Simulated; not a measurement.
`FC1(Cl)CO1` and `FC1CO1` differ in one atom or group.

PBE0-D4/def2-TZVP geometries, multiplicity 1.

```tsv
property	`FC1(Cl)CO1`
ideal-gas entropy at 298 K and 1 bar (rigid rotor, harmonic PBE0-D4/def2-TZVP) / J/(mol·K)	295
LUMO energy (B3LYP/def2-TZVPP) / eV	0.21
size of the dipole moment (ωB97M-V/def2-TZVPP) / D	2.25
HOMO–LUMO gap (B3LYP/def2-TZVPP) / eV	8.89
HOMO energy (B3LYP/def2-TZVPP) / eV	-8.68
zero-point energy (PBE0-D4/def2-TZVP) / kJ/mol	106.9
```

Task: Give the same properties after the change, and the shifts. (Best estimate.)

Result: Computed: 
```
                                                                                  property  `FC1CO1`  shift
ideal-gas entropy at 298 K and 1 bar (rigid rotor, harmonic PBE0-D4/def2-TZVP) / J/(mol·K)       267    -28
                                                       LUMO energy (B3LYP/def2-TZVPP) / eV      1.34   1.13
                                        size of the dipole moment (ωB97M-V/def2-TZVPP) / D      2.21  -0.04
                                                     HOMO–LUMO gap (B3LYP/def2-TZVPP) / eV      9.79   0.90
                                                       HOMO energy (B3LYP/def2-TZVPP) / eV     -8.45   0.23
                                            zero-point energy (PBE0-D4/def2-TZVP) / kJ/mol     132.1   25.2
```

With PBE0 the HOMO rises by 0.23 eV and the LUMO rises by 1.19 eV, so the gap widens by about 0.96 eV. PBE moves the HOMO by 0.40 eV and ωB97M-V by 0.10 eV. Dipoles are sizes alone; their direction can turn.

B3LYP here is the variant with VWN-RPA as its local correlation; programs differ in this.

Positive LUMOs are unbound, so they and the gaps depend on the basis.

Wall times of runs on species here (7 atoms): PBE0-D4/def2-TZVPP single point (2 runs), 3.1 s each; B97M-V/def2-TZVPP single point (2 runs), 10 to 11 s each; wB97M-V/def2-TZVPP single point (2 runs), 12 s each; PBE0-D4/def2-TZVP relaxation (2 runs), 21 to 35 s each; PBE0-D4/def2-TZVP vibrational analysis (2 runs), 99 s to 2 min each. They ran on 2 threads of Arm Neoverse V1 (where recorded). Some hosts were shared with other jobs. The program was a development build.
